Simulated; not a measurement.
fcc Cu, treated with HSE06 (plane waves, PAW).

Run with plane-wave cutoff 520 eV, 16×16×16 k mesh, Fermi–Dirac smearing of the program's default width, no spin polarisation, scalar-relativistic PAW data made under PBE.

Computed at the level's own relaxed cell.

Hill averages of the elastic tensor: K = 128.3 GPa, G = 51.2 GPa. Volume 11.983 Å³/atom, mean atomic mass 63.546 u.

Problem. Work out the density, the sound velocities of a polycrystal and the elastic Debye temperature at this level.

Solution. ρ = 1.66054 × 63.546/11.983 = 8.806 g/cm³. v_l = √[(K + 4G/3)/ρ] = 4.725 km/s and v_t = √(G/ρ) = 2.411 km/s. The mean follows from 3/v_m³ = 1/v_l³ + 2/v_t³: v_m = 2.701 km/s. Θ_D = (ħ/k_B) v_m (6π²/V)^(1/3) = 76.38 K Å s/km × 2.701 × 1.7033 Å⁻¹ = 351 K, counting all atoms of the cell.

Note: hybrids on metals are sensitive to the k mesh.
